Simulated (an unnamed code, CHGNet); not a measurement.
## Antifluorite Na2Se: formation enthalpy by level of theory

No measured value is used here.

```tsv
level (code)	value (eV/atom)
CHGNet-r²SCAN	-1.247
LDA (unnamed code)	-1.076
PBE (unnamed code)	-1.073
PBEsol (unnamed code)	-1.044
r²SCAN (unnamed code)	…
HSE06 (unnamed code)	…
PBE0 (unnamed code)	-1.199
```

Complete the blanks.


- r²SCAN (unnamed code), value (eV/atom): -1.265
- HSE06 (unnamed code), value (eV/atom): -1.184

At several levels, among them PBE, r²SCAN and most strongly HSE06, the trigonal selenium that serves as reference has a cell well above its measured volume. Each level is taken at its own relaxed cell. Cutoffs and k meshes differ between the levels. The unnamed code's density-functional and Hartree–Fock values are scalar-relativistic unless marked +SOC, with PAW data made under PBE.

Machine-learned potentials (CHGNet-r²SCAN) are trained on DFT data: a solid inside that data is no test of them.
